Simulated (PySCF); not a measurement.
Task: What does the PBE0-D3(BJ)/def2-SVP structure of vinyl isopropyl ether, `C=COC(C)C` look like in three dimensions?

Result: 
```xyz
16
C5H10O angstrom
C      2.4611   -0.3584    0.2825
C      1.6095    0.3170    1.0642
O      0.3122    0.5925    0.8690
C     -0.3336    0.1231   -0.3092
C     -1.5362    1.0183   -0.5207
C     -0.7087   -1.3417   -0.1637
H      2.1823   -0.8162   -0.6677
H      3.4970   -0.4603    0.6070
H      1.9421    0.7472    2.0147
H      0.3619    0.2474   -1.1604
H     -2.2249    0.9392    0.3343
H     -1.2246    2.0683   -0.6154
H     -2.0784    0.7288   -1.4327
H     -1.1898   -1.7093   -1.0825
H      0.1739   -1.9655    0.0355
H     -1.4146   -1.4677    0.6715
```

Any rigid rotation of these coordinates is as good. Atoms count from 1 in this order. Of the pairs four or more bonds apart, H7···H10 is among the closest relative to their van der Waals radii: 2.17 Å, 90 % of the sum of Bondi's values. The 2 C–O bonds span 1.341 Å (C2–O3, drawn single) to 1.423 Å (O3–C4, drawn single), a spread of 0.082 Å. The 3 C–C bonds span 1.339 Å (C1=C2, drawn double) to 1.519 Å (C4–C6, drawn single), a spread of 0.180 Å.

Bonds between heavy atoms (Å): C1=C2 1.339, C2–O3 1.341, O3–C4 1.423, C4–C5 1.514, C4–C6 1.519.

Theory: PBE0-D3(BJ)/def2-SVP geometry optimisation, gas phase in PySCF 2.14.0.

Point group: C1 (no symmetry element, even within 0.4 Å). PBE0-D3(BJ)/def2-SVP frequencies: not computed here. The numbers are those of one conformer (C1–C2–O3–C4 1°, C2–O3–C4–C5 -158°).

On Arm Neoverse V2, one thread, on a shared host, this took 34 s wall and 0.73 GiB of memory at its peak. That covers the optimisation of the geometry.
